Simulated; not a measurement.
**C₂H₅S radical: a reaction over two bond lengths**

Aim: map the energy of C₂H₅S, spin multiplicity 2 over two coordinates, and find its wells, ridges and stiffness.

The runs use an electronic-structure code; UKS PBE-D4/def2-SVP.

### Step 1. Reference run: C2H5S radical, relaxed

input.yaml

```yaml
crystal:
  periodic: [false, false, false]
  atoms:
    - { symbol: H, position_ang: [-0.043975, -0.61811, -0.815718] }
    - { symbol: S, position_ang: [0.4026, -0.164563, -2.493435] }
    - { symbol: C, position_ang: [-0.231965, -0.559308, 0.556824] }
    - { symbol: C, position_ang: [-0.48347, 0.625422, 1.10462] }
    - { symbol: H, position_ang: [1.691693, -0.004524, -2.07744] }
    - { symbol: H, position_ang: [-0.145939, -1.548388, 1.034297] }
    - { symbol: H, position_ang: [-0.530845, 1.545368, 0.498647] }
    - { symbol: H, position_ang: [-0.658, 0.724201, 2.192104] }
magnetization:
  spin_polarized: true
  initial_magnetization: 1
basis:
  gaussian: { orbitals: def2-SVP }
hamiltonian:
  xc: pbe
  dispersion: d4
output:
  forces: true
relax:
  f_tol: 0.02
  max_steps: 120
  constraints: [{ distance: [0, 2] }, { distance: [0, 1] }]
  escape_saddle: false
```

Command:

```
$ dft run input.yaml --threads 1 --pin off --max-ram 2560MiB --backend cpu --events-out ev --progress --plain --runs-dir out
```

What it wrote:

```text
Warning: RAYON_NUM_THREADS=1 ignored (pool sized by the plan → 1); use --threads N
The last accepted step is kept in <dir> (removed where the run ends without a failure and the disk answers)
Engine: dft, aarch64-unknown-linux-gnu
Functional definition: PBE
  parameter kappa = 0.804
  parameter beta = 0.06672455060314922
  exchange = pbe_x(kappa = kappa, mu = beta*pi^2/3)
  correlation = pbe_c(beta = beta)
811 factors; their error is unknown
mean field evaluation 1: about -12966.7991 eV, gradient 3.6e1 eV
mean field evaluation 2: about -12907.5528 eV, gradient 8.1e1 eV
mean field evaluation 4: about -12974.5165 eV, gradient 1.1e1 eV
mean field evaluation 8: about -12975.3264 eV, gradient 2.6e-1 eV
mean field evaluation 16: about -12975.2811 eV, gradient 2.8e-3 eV
mean field evaluation 32: about -12974.7192 eV, gradient 5.3e0 eV
mean field -12975.28109065 eV, -476.8327851199 hartree, gradient 2.4e-5 eV, S^2 0.754869; 3 other end points of the search recorded, 0 dependent functions left out
the calculation of the forces begins
reference -12975.28111935 eV, -476.8327861748 hartree; 17, 16 occupied and 54, 55 virtual orbitals, 811 factors
relax step   1: F+E_penalty+E_count = -12975.38658755 eV  Δ(F+E_penalty+E_count) = +0.000e0 eV  max|allowed force component| = 1.384e-2 eV/Å  Δτ_max = 0.0000 Å  (71 SCF iters, accepted)
  distance H 0 - C 2 held at 1.386604 Å   reaction = +2.3674e0 eV/Å
  distance H 0 - S 1 held at 1.794399 Å   reaction = +3.8988e-1 eV/Å
Total energy: -12975.38661626 eV, -476.8366631145 hartree
Atom 0 at    -0.043975    -0.618110    -0.815718 Å, force    -0.224532     0.199978     1.978399 eV/Å
Atom 1 at     0.402600    -0.164563    -2.493435 Å, force    -0.094181    -0.097346     0.364976 eV/Å
Atom 2 at    -0.231965    -0.559308     0.556824 Å, force     0.321304    -0.086553    -2.344371 eV/Å
Atom 3 at    -0.483470     0.625422     1.104620 Å, force     0.002291     0.002440    -0.009142 eV/Å
Atom 4 at     1.691693    -0.004524    -2.077440 Å, force    -0.001348    -0.000068    -0.000611 eV/Å
Atom 5 at    -0.145939    -1.548388     1.034297 Å, force    -0.002179    -0.013374     0.005769 eV/Å
Atom 6 at    -0.530845     1.545368     0.498647 Å, force    -0.004026    -0.007764     0.006307 eV/Å
Atom 7 at    -0.658000     0.724201     2.192104 Å, force     0.002670     0.002688    -0.001328 eV/Å
Dipole moment:     0.101919     0.020682     0.389614 e Å
```

It took 4.1 s on 1 thread of Arm Neoverse V2, shared host; peak memory 0.15 GiB.

### Step 2. Setting up the map

- distance H1–C3 (bond that forms): 12 values from 0.963 to 2.163 Å
- distance H1–S2 (bond that breaks): 12 values from 1.224 to 2.424 Å

Relaxed at each point: all other coordinates. Energies count from a guessed transition structure relaxed with its forming and breaking bonds held. Points are written as (first, second).

Of the runs on the grid, 2 are shown in the steps below; the others differ only in the two coordinates.

### Step 3. Point (1.200 Å, 1.787 Å)

input.yaml

```yaml
crystal:
  periodic: [false, false, false]
  atoms:
    - { symbol: H, position_ang: [-0.054673, -0.584145, -0.729574] }
    - { symbol: S, position_ang: [0.379821, -0.189037, -2.417317] }
    - { symbol: C, position_ang: [-0.216744, -0.549134, 0.458915] }
    - { symbol: C, position_ang: [-0.473404, 0.602566, 1.075187] }
    - { symbol: H, position_ang: [1.677301, -0.012394, -2.035687] }
    - { symbol: H, position_ang: [-0.134553, -1.513527, 0.98696] }
    - { symbol: H, position_ang: [-0.535993, 1.540139, 0.498884] }
    - { symbol: H, position_ang: [-0.641657, 0.70563, 2.162528] }
magnetization:
  spin_polarized: true
  initial_magnetization: 1
basis:
  gaussian: { orbitals: def2-SVP }
hamiltonian:
  xc: pbe
  dispersion: d4
output:
  forces: true
relax:
  f_tol: 0.02
  max_steps: 50
  escape_saddle: false
  constraints: [{ distance: [0, 2] }, { distance: [0, 1] }]
```

Command:

```
$ dft run input.yaml --threads 1 --pin off --max-ram 2560MiB --backend cpu --events-out ev --progress --plain --runs-dir out
```

What it wrote:

```text
Warning: RAYON_NUM_THREADS=1 ignored (pool sized by the plan → 1); use --threads N
[... 7 set-up lines as earlier in the session ...]
811 factors; their error is unknown
mean field evaluation 1: about -12967.8483 eV, gradient 3.5e1 eV
mean field evaluation 2: about -12917.9137 eV, gradient 7.6e1 eV
mean field evaluation 4: about -12975.4329 eV, gradient 5.4e0 eV
mean field evaluation 8: about -12975.6323 eV, gradient 2.6e-1 eV
mean field evaluation 16: about -12975.5907 eV, gradient 1.9e-3 eV
mean field evaluation 32: about -12975.4717 eV, gradient 8.8e-1 eV
mean field -12975.59067125 eV, -476.8441619970 hartree, gradient 2.7e-5 eV, S^2 0.753171; 3 other end points of the search recorded, 0 dependent functions left out
the calculation of the forces begins
reference -12975.59069947 eV, -476.8441630344 hartree; 17, 16 occupied and 54, 55 virtual orbitals, 811 factors
relax step   1: F+E_penalty+E_count = -12975.69968886 eV  Δ(F+E_penalty+E_count) = +0.000e0 eV  max|allowed force component| = 4.782e-1 eV/Å  Δτ_max = 0.0000 Å  (72 SCF iters, accepted)
  distance H 0 - C 2 held at 1.200000 Å   reaction = +4.9714e-1 eV/Å
  distance H 0 - S 1 held at 1.787001 Å   reaction = -6.6308e-1 eV/Å
these checks for a lower state are left out or cut short: starts, cluster_reference, orbital_swaps, neighbouring_geometries, increment
811 factors; their error is unknown
mean field -12975.60022840 eV, -476.8445132160 hartree, gradient 2.6e-5 eV, S^2 0.753194; 0 other end points of the search recorded, 0 dependent functions left out
the calculation of the forces begins
reference -12975.60025659 eV, -476.8445142519 hartree; 17, 16 occupied and 54, 55 virtual orbitals, 811 factors
relax step   2: F+E_penalty+E_count = -12975.70951820 eV  Δ(F+E_penalty+E_count) = -9.829e-3 eV  max|allowed force component| = 2.394e-1 eV/Å  Δτ_max = 0.0395 Å  (34 SCF iters, accepted)
  distance H 0 - C 2 held at 1.200000 Å   reaction = +5.7268e-1 eV/Å
  distance H 0 - S 1 held at 1.787001 Å   reaction = -5.8689e-1 eV/Å
these checks for a lower state are left out or cut short: starts, cluster_reference, orbital_swaps, neighbouring_geometries, increment
811 factors; their error is unknown
mean field -12975.60228457 eV, -476.8445887788 hartree, gradient 1.6e-5 eV, S^2 0.753202; 0 other end points of the search recorded, 0 dependent functions left out
the calculation of the forces begins
reference -12975.60231278 eV, -476.8445898156 hartree; 17, 16 occupied and 54, 55 virtual orbitals, 811 factors
relax step   3: F+E_penalty+E_count = -12975.71177751 eV  Δ(F+E_penalty+E_count) = -2.259e-3 eV  max|allowed force component| = 8.274e-2 eV/Å  Δτ_max = 0.0485 Å  (33 SCF iters, accepted)
  distance H 0 - C 2 held at 1.200000 Å   reaction = +6.8606e-1 eV/Å
  distance H 0 - S 1 held at 1.787001 Å   reaction = -5.0726e-1 eV/Å
these checks for a lower state are left out or cut short: starts, cluster_reference, orbital_swaps, neighbouring_geometries, increment
811 factors; their error is unknown
mean field -12975.60413160 eV, -476.8446566561 hartree, gradient 1.5e-5 eV, S^2 0.753194; 0 other end points of the search recorded, 0 dependent functions left out
the calculation of the forces begins
reference -12975.60415983 eV, -476.8446576932 hartree; 17, 16 occupied and 54, 55 virtual orbitals, 811 factors
relax step   4: F+E_penalty+E_count = -12975.71359073 eV  Δ(F+E_penalty+E_count) = -1.813e-3 eV  max|allowed force component| = 2.915e-2 eV/Å  Δτ_max = 0.0300 Å  (35 SCF iters, accepted)
  distance H 0 - C 2 held at 1.200000 Å   reaction = +6.9189e-1 eV/Å
  distance H 0 - S 1 held at 1.787001 Å   reaction = -5.0516e-1 eV/Å
these checks for a lower state are left out or cut short: starts, cluster_reference, orbital_swaps, neighbouring_geometries, increment
811 factors; their error is unknown
mean field evaluation 64: about -12975.6044 eV, gradient 1.0e-5 eV
mean field -12975.60436363 eV, -476.8446651827 hartree, gradient 1.0e-5 eV, S^2 0.753188; 0 other end points of the search recorded, 0 dependent functions left out
the calculation of the forces begins
reference -12975.60439186 eV, -476.8446662204 hartree; 17, 16 occupied and 54, 55 virtual orbitals, 811 factors
relax step   5: F+E_penalty+E_count = -12975.71370199 eV  Δ(F+E_penalty+E_count) = -1.113e-4 eV  max|allowed force component| = 1.039e-2 eV/Å  Δτ_max = 0.0113 Å  (36 SCF iters, accepted)
  distance H 0 - C 2 held at 1.200000 Å   reaction = +7.0737e-1 eV/Å
  distance H 0 - S 1 held at 1.787001 Å   reaction = -4.9979e-1 eV/Å
811 factors; their error is unknown
mean field evaluation 96: about -12975.3668 eV, gradient 1.4e0 eV
mean field -12975.60436363 eV, -476.8446651827 hartree, gradient 1.4e-5 eV, S^2 0.753188; 4 other end points of the search recorded, 0 dependent functions left out
the calculation of the forces begins
reference -12975.60439186 eV, -476.8446662204 hartree; 17, 16 occupied and 54, 55 virtual orbitals, 811 factors
Total energy: -12975.71373023 eV, -476.8486843313 hartree
Atom 0 at    -0.070517    -0.569032    -0.726922 Å, force    -0.207420    -0.085301     1.173226 eV/Å
Atom 1 at     0.380023    -0.206584    -2.417785 Å, force     0.128254     0.100829    -0.475066 eV/Å
Atom 2 at    -0.213822    -0.541903     0.464181 Å, force     0.080658    -0.015040    -0.704788 eV/Å
Atom 3 at    -0.471495     0.620799     1.064308 Å, force    -0.000287     0.001318     0.000078 eV/Å
Atom 4 at     1.660697    -0.020518    -1.986567 Å, force    -0.003204    -0.000180     0.001121 eV/Å
Atom 5 at    -0.114128    -1.524132     0.955786 Å, force     0.001783    -0.002791    -0.001728 eV/Å
Atom 6 at    -0.544941     1.559594     0.491092 Å, force     0.000986    -0.002594    -0.003232 eV/Å
Atom 7 at    -0.625719     0.681874     2.155802 Å, force    -0.000770     0.003759     0.010389 eV/Å
Dipole moment:     0.117329     0.027817     0.321728 e Å
```

Run time: 19 s. Hardware: 1 thread of Arm Neoverse V2, shared host; peak memory 0.16 GiB.

Relaxation path:

| step | energy from step 1 (eV) | largest force component (eV/Å) |
| --- | --- | --- |
| 1 | 0.0000 | 0.4782 |
| 2 | -0.0098 | 0.2394 |
| 3 | -0.0121 | 0.0827 |
| 4 | -0.0139 | 0.0292 |
| 5 | -0.0140 | 0.0104 |

Distances of close pairs at the start and the end, largest changes first:

| bond | before (Å) | after (Å) | change (Å) |
| --- | --- | --- | --- |
| C3–C4 | 1.331 | 1.334 | +0.002 |
| C4–H8 | 1.105 | 1.104 | -0.001 |
| C3–H6 | 1.103 | 1.103 | +0.000 |
| S2–H5 | 1.364 | 1.364 | +0.000 |
| C4–H7 | 1.102 | 1.102 | +0.000 |
| H1–C3 | 1.200 | 1.200 | +0.000 |

Energy on the map's scale: −32 kJ/mol.

(Continued in part 2 of 2.)
